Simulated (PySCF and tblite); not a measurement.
Values are calculated unless marked as measured or tabulated.
C5H10O, numbered as in [CH2:1]=[CH:2][O:3][CH:4]([CH3:5])[CH3:6].

Search: ETKDG and KDG, MMFF94s, GFN2-xTB, 90 starts; geometries at GFN2-xTB. Energies: PBE0-D3(BJ)/pcSseg-1 (IEF-PCM, chloroform), with GFN2-xTB thermal terms (modes under about 100 cm⁻¹ blended into free rotors). Symmetry numbers and mirror images are counted. Conformers within 3 kcal/mol (GFN2-xTB free energy) were kept, 6 at most. (PySCF 2.14, tblite 0.8.)

Torsions listed: C1–C2–O3–C4, C2–O3–C4–C5. Of a mirror pair one member is shown.

```
conformer         shape   symmetry  dipole D
        1      0°, -80°  C1 (pair)      1.30
        2     179°, 63°         Cs      2.48
        3  -170°, -160°  C1 (pair)      2.28
```

Problem. Which of these conformers is the most populated at 298.15 K, and with what share?

Solution. Conformer 1, about 56 %. The lead over the next is within the error of the method.

Problem. Give the DFT energies and free energies relative to the lowest, and all weights.

Solution. 
| conformer | shape | E(DFT) kcal/mol | G(298.15 K) kcal/mol | weight % |
| --- | --- | --- | --- | --- |
| 1 | 0°, -80° | 0.00 | 0.00 | 55.9 |
| 2 | 179°, 63° | 2.21 | 2.25 | 1.3 |
| 3 | -170°, -160° | 0.77 | 0.16 | 42.9 |

Problem. How does its share change from 220 K to 380 K?

Solution. From 62 % to 52 %; the mixing entropy goes from 2.74 to 2.91 cal/(mol K).

Time and hardware: the run behind this (16 atoms in its input) needed 2.4 min of wall time on one thread of Arm Neoverse V1. The host was shared, so the time is rough.
